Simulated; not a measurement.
Breaking the P1–P2 bond in P2 (multiplicity 1 held). Energies count from the point at 1.889 Å.


Restricted levels (R-, RO-) in cc, def2 and unpolarised 6-31G sets keep to the state of the molecule at rest. U- levels take the lowest unrestricted solution at each point, which mixes spins at long bonds. Active spaces are followed from rest. Levels need not reach the same state.

Frozen-core correlation.

Codes used: unnamed code (Gaussian basis) for Hartree–Fock, density functionals and correlated methods. Values without a source in brackets are computed.

```tsv
level	energy at R = 7.558 Å (eV)
R-r2SCAN/cc-pV(T+d)Z	9.833
R-B3LYP/cc-pV(T+d)Z	?
U-B3LYP/cc-pV(T+d)Z	5.022
U-wB97X-V/cc-pV(T+d)Z	5.112
U-CCSD(T)/cc-pV(T+d)Z	4.497
R-CCSDT/cc-pV(T+d)Z	1.863
SC-NEVPT2 on CASSCF(10,8)/cc-pV(T+d)Z	4.468
FIC-MRCISD on CASSCF(10,8)/cc-pV(T+d)Z	4.558
FIC-MRCISD+Q on CASSCF(10,8)/cc-pV(T+d)Z	4.554
```

Restricted coupled cluster breaks down at so long a bond: the R-CCSDT value of 1.863 eV, far below the multireference values, is a failure of the method and not the bond's true energy.

**Question.** Fill in the missing entries.

**Answer.** 
- R-B3LYP/cc-pV(T+d)Z, energy at R = 7.558 Å (eV): 10.458

Doubts at one or more of the structures used: a restricted determinant that unrestricted orbitals would lower (R-r2SCAN/cc-pV(T+d)Z, R-B3LYP/cc-pV(T+d)Z, R-CCSDT/cc-pV(T+d)Z); a spin-contaminated determinant (U-B3LYP/cc-pV(T+d)Z, U-wB97X-V/cc-pV(T+d)Z, U-CCSD(T)/cc-pV(T+d)Z); T1 above 0.05 (U-CCSD(T)/cc-pV(T+d)Z, R-CCSDT/cc-pV(T+d)Z); other coupled-cluster roots lie near (R-CCSDT/cc-pV(T+d)Z).

The program is a quantum-chemistry and plane-wave code.
